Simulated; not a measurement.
**How far each method lies from full CI for H$_{2}$Al–S⁺, triplet**

Geometry: that of the H2Al–S, quartet, kept fixed.

```xyz
4

Al    0.0000    0.0000    1.1773
S     0.0000    0.0000   -1.0229
H     0.0000    1.6369    0.5124
H     0.0000   -1.6369    0.5124
```

Basis 6-31G. Only valence electrons are correlated (noble-gas cores frozen), which leaves 10 electrons in 20 orbitals. Prefix R: restricted or restricted open-shell reference; prefix U: unrestricted. Active spaces: valence = (10e, 10o) chosen from the atoms' valence shells.

Full CI is exact within this basis and frozen core; it isn't the basis-set limit. The frozen core follows each run's orbitals, which can shift R against U totals by a few meV.

For open shells CISD and CISDTQ are restricted-active-space CI with the open shells as a complete middle space.

* UHF ⟨S²⟩: 2.020
* T1 diagnostic (RCCSD): 0.0412
* largest doubles amplitude (RCCSD): 0.125
* T1 diagnostic (UCCSD): 0.0325

```json
{"level": "RHF", "E − E(full CI) (meV)": "2968", "share of correlation (%)": "0.00", "wall time": "–"}
{"level": "UHF", "E − E(full CI) (meV)": "2867", "share of correlation (%)": "3.39", "wall time": "–"}
{"level": "RMP2", "E − E(full CI) (meV)": "981", "share of correlation (%)": "66.93", "wall time": "–"}
{"level": "UMP2", "E − E(full CI) (meV)": "970", "share of correlation (%)": "67.33", "wall time": "–"}
{"level": "CISD", "E − E(full CI) (meV)": "293", "share of correlation (%)": "90.13", "wall time": "1.2 s"}
{"level": "RCCSD", "E − E(full CI) (meV)": "135", "share of correlation (%)": "95.46", "wall time": "–"}
{"level": "UCCSD", "E − E(full CI) (meV)": "131", "share of correlation (%)": "95.57", "wall time": "–"}
{"level": "RCCSD(T)", "E − E(full CI) (meV)": "46", "share of correlation (%)": "98.44", "wall time": "1.9 s"}
{"level": "UCCSD(T)", "E − E(full CI) (meV)": "46", "share of correlation (%)": "98.44", "wall time": "2.3 s"}
{"level": "BCCD(T)", "E − E(full CI) (meV)": "46", "share of correlation (%)": "98.44", "wall time": "2.4 s"}
{"level": "RCCSDT", "E − E(full CI) (meV)": "5", "share of correlation (%)": "99.83", "wall time": "–"}
{"level": "UCCSDT", "E − E(full CI) (meV)": "5", "share of correlation (%)": "99.84", "wall time": "–"}
{"level": "CISDTQ", "E − E(full CI) (meV)": "10", "share of correlation (%)": "99.67", "wall time": "18 s"}
{"level": "RCCSDT(Q)", "E − E(full CI) (meV)": "2", "share of correlation (%)": "99.95", "wall time": "6.5 s"}
{"level": "UCCSDT(Q)", "E − E(full CI) (meV)": "0", "share of correlation (%)": "99.99", "wall time": "6.5 s"}
{"level": "RCCSDTQ", "E − E(full CI) (meV)": "0", "share of correlation (%)": "100.01", "wall time": "26 s (H100)"}
{"level": "UCCSDTQ", "E − E(full CI) (meV)": "0", "share of correlation (%)": "100.01", "wall time": "25 s (H100)"}
{"level": "CASSCF (valence space)", "E − E(full CI) (meV)": "839", "share of correlation (%)": "71.74", "wall time": "–"}
{"level": "NEVPT2 (valence space)", "E − E(full CI) (meV)": "218", "share of correlation (%)": "92.65", "wall time": "6 s"}
{"level": "NEVPT4(SD) (valence space)", "E − E(full CI) (meV)": "34", "share of correlation (%)": "98.85", "wall time": "8 s"}
{"level": "MRCISD (valence space)", "E − E(full CI) (meV)": "31", "share of correlation (%)": "98.95", "wall time": "–"}
{"level": "MRCISD+Q (valence space)", "E − E(full CI) (meV)": "14", "share of correlation (%)": "99.52", "wall time": "7.5 s"}
```

The correlation energy at full CI, counted from RHF, is -2.968 eV. That run took 15 s on 2 threads of AMD EPYC 7R13 with a shared H100 80 GB, shared host over 60,087,168 determinants.

Times hold each run's SCF and search for its determinant on a shared host, so for small cases they say little of a method's own cost; rows without a card ran on 1 thread of AMD EPYC 7R13.

The full-CI state has the irrep B2 of C2v, in the program's axes.

Natural occupations of full CI about the gap: 1.987 1.959 1.931 1.896 1.001 0.997 0.113 0.040 0.027 0.020; effectively unpaired electrons, Σ n²(2−n)², 2.12.
